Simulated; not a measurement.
The input, for the program:

```yaml
crystal:
  periodic: [false, false, false]
  atoms:
    - {symbol: Hf, position_ang: [0.002625, 0.000000, 0.215268]}
    - {symbol: O, position_ang: [-0.051144, 0.000000, -2.074980]}
    - {symbol: H, position_ang: [0.173507, -0.786654, -2.591810]}
    - {symbol: H, position_ang: [0.173507, 0.786654, -2.591810]}
basis:
  gaussian: {orbitals: def2-SVP}
total_charge: 1
correlation: {active_space: {window: {electrons: 5, orbitals: 5}}}
accuracy: high
scf: {lower_state_search: off}
magnetization: {spin_polarized: true, initial_magnetization: 3}
```

```sh
$ dft run in.yaml --threads 1 --pin off --events-out ev --progress --plain --max-ram 2393MiB
```

(1) What does the program do with this input?

## Answers

(1) Refused. The input was made wrong on purpose (active space on unrestricted orbitals), so the run isn't a sound calculation of what was asked.
```
Error: invalid value for `correlation.active_space`: it starts from restricted Hartree–Fock orbitals; set hamiltonian.xc: hf without magnetization.spin_polarized
```

Time and hardware: the run behind this (4 atoms in its input) lasted 0.03 s of wall time on one thread of Arm Neoverse V1. The host was shared, and the program was a development build.
